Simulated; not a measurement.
The input, for the program:

```yaml
crystal:
  periodic: [false, false, false]
  atoms:
    - {symbol: B, position_ang: [0.000000, 0.000000, 0.000000]}
    - {symbol: Al, position_ang: [0.000000, 0.000000, 2.080524]}
basis:
  gaussian: {orbitals: cc-pVDZ}
magnetization: {spin_polarized: true, initial_magnetization: 0}
correlation: {method: ccsdt_q, electrons: outside_noble_gas}
```

```sh
$ dft run in.yaml --threads 1 --pin off --events-out ev --progress --plain --max-ram 2393MiB
```

Output:

```
577 factors; integrals over basis functions are off by at most 1.2e-7 eV
mean field evaluation 1: about -7248.2498 eV, gradient 3.0e0 eV
mean field evaluation 2: about -7248.2883 eV, gradient 3.1e0 eV
mean field evaluation 4: about -7248.5111 eV, gradient 7.7e-1 eV
mean field evaluation 8: about -7248.5460 eV, gradient 2.4e-1 eV
mean field evaluation 16: about -7248.7829 eV, gradient 1.5e0 eV
mean field evaluation 32: about -7250.2068 eV, gradient 1.7e-6 eV
mean field evaluation 64: about -7249.2636 eV, gradient 4.8e-1 eV
mean field evaluation 96: about -7248.5510 eV, gradient 3.2e-5 eV
mean field evaluation 128: about -7250.0267 eV, gradient 1.4e-6 eV
mean field evaluation 160: about -7249.9749 eV, gradient 9.8e-1 eV
...
cycle  29  -4.20696595 eV  change    3.6e-8 eV  update   2.5e-7
cycle  30  -4.20696578 eV  change    1.8e-7 eV  update   1.7e-7
cycle  31  -4.20696581 eV  change   -3.0e-8 eV  update   1.6e-7
cycle   1  -4.20696584 eV  update   2.1e-7
cycle   2  -4.20696577 eV  change    7.1e-8 eV  update   1.5e-7
cycle   3  -4.20696569 eV  change    7.8e-8 eV  update   1.3e-7
cycle   4  -4.20696550 eV  change    1.9e-7 eV  update   1.2e-7
cycle   5  -4.20696514 eV  change    3.6e-7 eV  update   1.0e-7
cycle   6  -4.20696478 eV  change    3.6e-7 eV  update   7.8e-8
cycle   7  -4.20696466 eV  change    1.1e-7 eV  update   4.9e-8
perturbative correction -0.09458018 eV, -0.0034757576 hartree
WARN: the results are in doubt because among natural orbitals full CI differs from the method by +0.718 eV
Total energy: -7253.83839002 eV, -266.5736440051 hartree
In doubt: among natural orbitals full CI differs from the method by +0.718 eV
```

Ran on 1 thread of Arm Neoverse V1, shared host: 21 s wall, 0.16 GiB peak host memory.
